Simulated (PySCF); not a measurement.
All of these have the formula C5H8. Theory: TDDFT CAM-B3LYP/def2-SVPD, vertical, gas phase, core orbitals frozen in the response (PySCF). Geometries: PBE0-D3(BJ)/def2-SVP; one conformer of each isolated species. Triplets are in the Tamm–Dancoff approximation.

Question: Rank by computed lowest singlet excitation energy, lowest first.
A. `C=CC(=C)C`
B. `CC1=C(C)C1`
C. `C1C[C@H]2C[C@@H]12`
D. `C=C1CCC1`
E. `C#CCCC`

Answer: A (5.84 eV), B (6.12 eV), E (6.52 eV), D (6.85 eV), C (7.31 eV).

```csv
SMILES,S1 (eV),α (au),gap (eV),T1 (eV),first f ≥ 0.01 (nm),S1 mainly
C=CC(=C)C,5.84,66.2,8.21,3.21,212,H→L (98%)
CC1=C(C)C1,6.12,60.8,9.05,–,189,H→L (94%)
C#CCCC,6.52,60.5,10.35,5.36,166,H→L+4 (31%)
C=C1CCC1,6.85,59.7,9.62,4.19,181,H→L (79%)
C1C[C@H]2C[C@@H]12,7.31,54.6,10.36,7.18,155,H→L (89%)
```

H and L stand for HOMO and LUMO; a dash means that no computed state gives the value.

- `C=CC(=C)C`: Löwdin shares by element: HOMO carbon 86% or more; LUMO carbon 79% or more (atoms not listed hold the other 21%).
- `CC1=C(C)C1`: Löwdin shares by element: HOMO carbon 70% or more, hydrogen 6% or more (atoms not listed hold the other 23%); LUMO carbon 55% or more (atoms not listed hold the other 45%).
- `C#CCCC`: Löwdin shares by element: HOMO (one of a set within 0.03 eV) carbon 89% or more, hydrogen 4% or more; LUMO carbon 52% or more (atoms not listed hold the other 48%).
- `C=C1CCC1`: Löwdin shares by element: HOMO carbon 82% or more (atoms not listed hold the other 18%); LUMO carbon 61% or more (atoms not listed hold the other 39%).
- `C1C[C@H]2C[C@@H]12`: Löwdin shares by element: HOMO carbon 76% or more (atoms not listed hold the other 24%); LUMO carbon 41% or more (atoms not listed hold the other 59%).

Run times: 5 timed runs behind this (TDDFT CAM-B3LYP/def2-SVPD; inputs of 13 atoms) needed 28 to 68 s of wall time each (median 32 s), on one thread of Intel Xeon Platinum 8488C (where recorded). Some hosts were shared, so the times are rough.
